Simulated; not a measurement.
The same path of BClH2 + H2 (6 atoms, charge 0, multiplicity 1) was run twice with different band settings. Lost on the way: B1–Cl2, H5–H6. Made: B1–H5, Cl2–H6.

Method: RKS BLYP-D4/def2-SVP.

Relaxed end points:

```xyz
6
Properties=species:S:1:pos:R:3
B -0.013 0.505 0.167
Cl -0.032 1.033 1.844
H 1.057 0.376 -0.376
H -1.071 0.304 -0.379
H 0.100 -2.571 0.439
H 0.077 -2.318 1.162
```

```xyz
6
Properties=species:S:1:pos:R:3
B 0.029 -0.275 -0.332
Cl 0.033 -0.120 2.161
H 1.034 0.384 -0.482
H -1.058 0.238 -0.482
H 0.115 -1.486 -0.328
H -0.036 -1.411 2.319
```

Common settings: movable images 7; climbing image yes; spring 5.0 eV/Å²; start path through a guess of the saddle point; force threshold 0.05 eV/Å; iteration limit 60; end points relaxed.

| run | optimiser |
| --- | --- |
| 1 | quadratic models (default) |
| 2 | fire |

(1) What does each run give, and how far can it be trusted?

## Answers

(1) Run 1: converged after 11 iterations, highest image 0.996 eV above the first end. A vibrational analysis at the climbing image gives one clearly imaginary mode, 656i cm⁻¹: a first-order saddle point.
Run 2: converged after 47 iterations, highest image 0.996 eV above the first end. Another band between the same ends (7 images) ends at a top of the same energy, where a vibrational analysis finds 1 clearly imaginary mode.
The orbitals stay closed-shell, which can raise the energy where a bond breaks towards radicals; this wasn't checked here.

Wall-clock times: BLYP-D4/def2-SVP relaxation (2 runs, 6 atoms), 11 to 13 s each; BLYP-D4/def2-SVP vibrational analysis, 18 s; BLYP-D4/def2-SVP path search (2 runs, 6 atoms), 61 s to 3.8 min each. They ran on one thread of Arm Neoverse V2. Each time covers all that its run computed. The hosts were shared with other jobs. The program was a development build.
